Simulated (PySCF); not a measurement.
**singlet [BNH3]+: levels of theory compared**

Wanted: a comparison of 6 runs (PBE/STO-6G, PBE0/STO-6G, wB97X-V/STO-6G, BCCD(T)/STO-6G, QCISD(T)/STO-6G, FCI/STO-6G) of singlet [BNH3]+. The job is set up through a Python script.

The calculation is run with PySCF 2.14.0.

9 further runs of the same task are left out: 9 set aside as unsound or not needed.

## (1) Starting point

The species is [BNH3]+ (5 atoms), meant as a singlet with charge +1. SMILES of the parent species: `B[NH]`. The coordinates come from a PBE0-D4/def2-TZVP relaxation. That shape belongs to the parent species and isn't relaxed for this state.

Bond lengths: B1–N2 1.329 Å, B1–H3 1.210 Å, B1–H4 1.204 Å, N2–H5 0.999 Å. Angles: B1–N2–H5 163.9°, N2–B1–H3 118.8°, N2–B1–H4 121.2°, H3–B1–H4 119.9°.

## (2) The energy at PBE/STO-6G (run 1)

Input file calc.py:

```python
from pyscf import gto, dft

mol = gto.M(
    atom='''
B       -0.310800      -0.370100      -0.091600
N        0.531200       0.655200      -0.019800
H       -0.414800      -1.107400       0.862500
H       -0.964100      -0.573100      -1.081900
H        1.208400       1.321700       0.289300
''',
    charge=1,
    spin=0,
    max_memory=1860,
    basis='sto-6g',
    verbose=3,
)

calc0 = dft.RKS(mol)
calc0.xc = 'pbe'
calc0.conv_tol = 1e-10
calc0.grids.level = 5
calc0.kernel()
if not calc0.converged:
    calc0 = calc0.newton().run(calc0.mo_coeff, calc0.mo_occ)

etot = calc0.e_tot
print(f'total energy: {etot:.8f} hartree')
```

The run is started by

```
$ OMP_NUM_THREADS=1 python calc.py
```

Log:

```text
converged SCF energy = -80.6451311709615
total energy: -80.64513117 hartree
```

Wall time 2 s (1 thread of AMD EPYC 9R14 (Zen 4), shared host); peak memory 0.17 GiB.

## (3) The energy at PBE0/STO-6G (run 2)

Input file job.py:

```python
from pyscf import gto, dft

molecule = gto.M(
    atom=[
    ('B', (-0.310800, -0.370100, -0.091600)),
    ('N', (0.531200, 0.655200, -0.019800)),
    ('H', (-0.414800, -1.107400, 0.862500)),
    ('H', (-0.964100, -0.573100, -1.081900)),
    ('H', (1.208400, 1.321700, 0.289300)),
],
    max_memory=1860,
    verbose=3,
    spin=0,
    basis='sto-6g',
    charge=1,
)

mf = dft.RKS(molecule)
mf.xc = 'pbe0'
mf.conv_tol = 1e-10
mf.grids.level = 5
mf.kernel()
if not mf.converged:
    mf = mf.newton().run(mf.mo_coeff, mf.mo_occ)

energy = mf.e_tot
print(f'total energy: {energy:.8f} hartree')
```

The run is started by

```
$ OMP_NUM_THREADS=1 python job.py
```

Log:

```text
converged SCF energy = -80.6480351642987
total energy: -80.64803516 hartree
```

It took 2 s on 1 thread of AMD EPYC 9R14 (Zen 4), shared host; peak memory 0.17 GiB.

## (4) A single-point energy at wB97X-V/STO-6G (run 3)

Input file run.py:

```python
from pyscf import gto, dft

molecule = gto.Mole()
molecule.atom = '''
B     -0.587327    -0.699388    -0.173099
N      1.003823     1.238149    -0.037417
H     -0.783858    -2.092683     1.629889
H     -1.821885    -1.083002    -2.044495
H      2.283545     2.497651     0.546698
'''
molecule.max_memory = 1860
molecule.verbose = 4
molecule.unit = 'bohr'
molecule.basis = 'sto-6g'
molecule.spin = 0
molecule.charge = 1
molecule.build()

myscf = dft.RKS(molecule)
myscf.xc = 'wb97x-v'
myscf.conv_tol = 1e-10
myscf.grids.level = 5
myscf.nlcgrids.level = 1
myscf.kernel()
if not myscf.converged:
    myscf = myscf.newton().run(myscf.mo_coeff, myscf.mo_occ)

e_final = myscf.e_tot
print('E = %.10f Eh' % e_final)
```

The run is started by

```
$ OMP_NUM_THREADS=1 python run.py
```

Log:

```text
PySCF version 2.14.0

[... 82 lines left out ...]
converged SCF energy = -80.7240131669419
E = -80.7240131669 Eh
```

Run time: 14 s. Hardware: 1 thread of AMD EPYC 9R14 (Zen 4), shared host; peak memory 0.17 GiB.

Runs 4 to 5 aren't shown in full; the table further down has their settings and results.

## (5) A single-point energy at FCI/STO-6G (run 6)

Input file input.xyz:

```xyz
5

B     -0.310800    -0.370100    -0.091600
N      0.531200     0.655200    -0.019800
H     -0.414800    -1.107400     0.862500
H     -0.964100    -0.573100    -1.081900
H      1.208400     1.321700     0.289300
```

Input file input.py:

```python
from pyscf import gto, mcscf
from pyscf import fci

system = gto.Mole()
system.atom = 'input.xyz'
system.basis = 'sto-6g'
system.charge = 1
system.max_memory = 1860
system.verbose = 4
system.build()

mf = system.RHF()
mf.conv_tol = 1e-10
mf.kernel()
if not mf.converged:
    mf = mf.newton().run(mf.mo_coeff, mf.mo_occ)

cas = mcscf.CASCI(mf, mf.mo_coeff.shape[-1] - 2, (system.nelec[0] - 2, system.nelec[1] - 2))  # full CI above the frozen core
cas.fcisolver = fci.direct_spin0.FCI(system)  # even spin states alone
cas.kernel()
print('<S^2> = %.4f' % cas.fcisolver.spin_square(cas.ci, cas.ncas, cas.nelecas)[0])
etot = cas.e_tot
print('Final energy', etot)
```

The run is started by

```
$ OMP_NUM_THREADS=1 python input.py
```

Log:

```text
PySCF version 2.14.0

[... 57 lines left out ...]
converged SCF energy = -80.2541991418684
[... 1 line left out ...]
******** <class 'pyscf.mcscf.casci.CASCI'> ********
CAS (5e+5e, 11o), ncore = 2, nvir = 0
natorb = False
canonicalization = True
sorting_mo_energy = False
******** <class 'pyscf.fci.direct_spin0.FCISolver'> ********
max. cycles = 100
conv_tol = 1e-10
davidson only = False
linear dependence = 1e-14
level shift = 0.001
max iter space = 12
nroots = 1
pspace_size = 400
spin = None
Density matrix diagonal elements [1.9824888  1.97869615 1.9559434  1.89612339 1.81732205 0.19740377
 0.09630977 0.02110639 0.02159599 0.01639731 0.01661298]
CASCI converged
CASCI E = -80.3970309823408  E(CI) = -28.6731477068042  S^2 = 0.0000000
<S^2> = 0.0000
Final energy -80.39703098234084
```

Wall time 1.5 s (1 thread of AMD EPYC 9R14 (Zen 4), shared host); peak memory 0.16 GiB.

## (6) The series

```csv
run,level,nlc grid,integration grid,energy (Eh),HOMO energy (eV),LUMO energy (eV),HOMO–LUMO gap (eV),wall time
1,PBE/STO-6G,–,5,-80.645131,-15.37,-13.86,1.51,2 s
2,PBE0/STO-6G,–,5,-80.648035,-17.11,-12.68,4.42,2 s
3,wB97X-V/STO-6G,1,5,-80.724013,-19.78,-10.25,9.53,14 s
4,BCCD(T)/STO-6G,–,–,-80.393075,–,–,–,0.84 s
5,QCISD(T)/STO-6G,–,–,-80.395780,-21.56,-7.39,14.17,0.7 s
6,FCI/STO-6G,–,–,-80.397031,-21.56,-7.39,14.17,1.5 s
```

## (7) Outcome

```
                                          quantity         value
                               run 6: total energy  -80.39703 Eh
        run 6: HOMO energy (Hartree–Fock orbitals)     -21.56 eV
        run 6: LUMO energy (Hartree–Fock orbitals)      -7.39 eV
      run 6: HOMO–LUMO gap (Hartree–Fock orbitals)      14.17 eV
run 6: correlation energy (2 core orbitals frozen)    -142.8 mEh
```

Against full CI in this basis: BCCD(T) +4.0 mEh; QCISD(T) +1.3 mEh. Over runs 1, 2, 3 the HOMO–LUMO gap runs from 1.51 eV (PBE/STO-6G) to 9.53 eV (wB97X-V/STO-6G). Totals of different functionals can't be ranked against each other. In run 5 the T1 diagnostic is large, so a single reference may not serve. In runs 1, 2, 3, 4, 5, 6 the basis is minimal, so the values are rough. All runs together took 21 s, the longest 14 s.
